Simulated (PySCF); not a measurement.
C3H5ClO.
Structure used (GFN2-xTB), in Å, numbered top down from 1:
```xyz
10
C3H5ClO angstrom
C      1.9459   -0.2177    0.2676
C      0.7041    0.1942    0.0597
Cl     0.3389    1.8972    0.0402
O     -0.3078   -0.6585   -0.1622
C     -1.6356   -0.1803   -0.2172
H      2.1622   -1.2689    0.2804
H      2.7506    0.4741    0.4137
H     -2.2513   -1.0592   -0.3974
H     -1.9293    0.2890    0.7257
H     -1.7689    0.5347   -1.0331
```

Computed with PBE0/def2-SVPD in PySCF (dipole) on a GFN2-xTB geometry, gas phase.

Take the most abundant isotopes and a rigid rotor. The values belong to one conformer with, in the numbering `[CH2:1]=[C:2]([Cl:3])[O:4][CH3:5]`, C1–C2–O4–C5 172°.

(1) Give the principal moments of inertia and the rotational constants in GHz.

(2) Classify the top.

(3) Is it planar, by Δ = Ic − Ia − Ib?

(4) Give the other two planar moments, Paa and Pbb, and the rms extents of the mass along the axes.

(5) Where do the levels up to J = 3 lie, in MHz?

(6) Which types of transition are allowed, and where do some lines up to J = 2 fall?

Answers

(1) Ia = 96.11, Ib = 127.22, Ic = 219.85 u·Å²; 505379 MHz·u·Å²/I gives 5259, 3972 and 2299 MHz, that is A = 5.2585, B = 3.9723, C = 2.2988 GHz.

(2) An asymmetric top. Ray's parameter κ = (2B − A − C)/(A − C) = 0.131; −1 is the prolate and +1 the oblate limit.

(3) Not planar: Δ = Ic − Ia − Ib = -3.48 u·Å². For a rigid frame Δ = −2 Σ m c², so Σ m c² = 1.74 u·Å² lies off the ab plane: 1.62 from hydrogen and 0.13 from heavier atoms. The atom farthest from that plane is 1.02 Å away.

(4) Paa = Σ m a² = (Ib + Ic − Ia)/2 = 125.48 and Pbb = Σ m b² = (Ia + Ic − Ib)/2 = 94.36 u·Å². With the mass M = 92.00 u, the rms extents √(P/M) along a, b and c are 1.17, 1.01, 0.14 Å.

(5) Above 0(0,0):
J = 1: 1(0,1) 6271, 1(1,1) 7557, 1(1,0) 9231
J = 2: 2(0,2) 17918, 2(1,2) 18426, 2(1,1) 23447, 2(2,1) 27305, 2(2,0) 28200
J = 3: 3(0,3) 34124, 3(1,3) 34262, 3(1,2) 43949, 3(2,2) 46118, 3(2,1) 49621, 3(3,1) 57201, 3(3,0) 57555
Those of J = 1 are B + C, A + C and A + B.

(6) The dipole components are |μa| = 1.08 D, |μb| = 0.60 D, |μc| = 0.13 D. The squared components, which scale the intensities, stand as 1.00 : 0.30 : 0.02 (a : b : c). Some of the stronger lines:

```json
{"type": "c", "branch": "Q", "J(Ka,Kc)": "2(1,2) ← 2(0,2)", "MHz": "508", "lower level (cm⁻¹)": "0.598"}
{"type": "a", "branch": "Q", "J(Ka,Kc)": "2(2,0) ← 2(2,1)", "MHz": "895", "lower level (cm⁻¹)": "0.911"}
{"type": "c", "branch": "Q", "J(Ka,Kc)": "1(1,1) ← 1(0,1)", "MHz": "1286", "lower level (cm⁻¹)": "0.209"}
{"type": "a", "branch": "Q", "J(Ka,Kc)": "1(1,0) ← 1(1,1)", "MHz": "1674", "lower level (cm⁻¹)": "0.252"}
{"type": "b", "branch": "Q", "J(Ka,Kc)": "1(1,0) ← 1(0,1)", "MHz": "2960", "lower level (cm⁻¹)": "0.209"}
{"type": "c", "branch": "Q", "J(Ka,Kc)": "2(2,1) ← 2(1,1)", "MHz": "3859", "lower level (cm⁻¹)": "0.782"}
{"type": "b", "branch": "Q", "J(Ka,Kc)": "2(2,0) ← 2(1,1)", "MHz": "4754", "lower level (cm⁻¹)": "0.782"}
{"type": "a", "branch": "Q", "J(Ka,Kc)": "2(1,1) ← 2(1,2)", "MHz": "5021", "lower level (cm⁻¹)": "0.615"}
{"type": "b", "branch": "Q", "J(Ka,Kc)": "2(1,1) ← 2(0,2)", "MHz": "5528", "lower level (cm⁻¹)": "0.598"}
{"type": "a", "branch": "R", "J(Ka,Kc)": "1(0,1) ← 0(0,0)", "MHz": "6271", "lower level (cm⁻¹)": "0.000"}
{"type": "b", "branch": "R", "J(Ka,Kc)": "1(1,1) ← 0(0,0)", "MHz": "7557", "lower level (cm⁻¹)": "0.000"}
{"type": "b", "branch": "Q", "J(Ka,Kc)": "2(2,1) ← 2(1,2)", "MHz": "8879", "lower level (cm⁻¹)": "0.615"}
{"type": "c", "branch": "R", "J(Ka,Kc)": "1(1,0) ← 0(0,0)", "MHz": "9231", "lower level (cm⁻¹)": "0.000"}
{"type": "b", "branch": "R", "J(Ka,Kc)": "2(0,2) ← 1(1,1)", "MHz": "10361", "lower level (cm⁻¹)": "0.252"}
{"type": "a", "branch": "R", "J(Ka,Kc)": "2(1,2) ← 1(1,1)", "MHz": "10869", "lower level (cm⁻¹)": "0.252"}
{"type": "a", "branch": "R", "J(Ka,Kc)": "2(0,2) ← 1(0,1)", "MHz": "11647", "lower level (cm⁻¹)": "0.209"}
{"type": "b", "branch": "R", "J(Ka,Kc)": "2(1,2) ← 1(0,1)", "MHz": "12155", "lower level (cm⁻¹)": "0.209"}
{"type": "a", "branch": "R", "J(Ka,Kc)": "2(1,1) ← 1(1,0)", "MHz": "14216", "lower level (cm⁻¹)": "0.308"}
{"type": "c", "branch": "R", "J(Ka,Kc)": "2(1,1) ← 1(0,1)", "MHz": "17176", "lower level (cm⁻¹)": "0.209"}
{"type": "b", "branch": "R", "J(Ka,Kc)": "2(2,1) ← 1(1,0)", "MHz": "18074", "lower level (cm⁻¹)": "0.308"}
{"type": "c", "branch": "R", "J(Ka,Kc)": "2(2,0) ← 1(1,0)", "MHz": "18969", "lower level (cm⁻¹)": "0.308"}
{"type": "c", "branch": "R", "J(Ka,Kc)": "2(2,1) ← 1(1,1)", "MHz": "19748", "lower level (cm⁻¹)": "0.252"}
{"type": "b", "branch": "R", "J(Ka,Kc)": "2(2,0) ← 1(1,1)", "MHz": "20643", "lower level (cm⁻¹)": "0.252"}
```

No frequency check. No vibrational averaging or centrifugal distortion is included, and the geometry carries the error of its method. A rigid rotor knows nothing of internal rotation, which can split or shift real lines. Quadrupole hyperfine structure (35Cl) is left out.

Time and hardware: the TDDFT PBE0/def2-SVPD run behind this (10 atoms in its input) took 15 s of wall time on one thread of Arm Neoverse V1, with a peak memory of 0.63 GiB. The host was shared, so the time is rough.
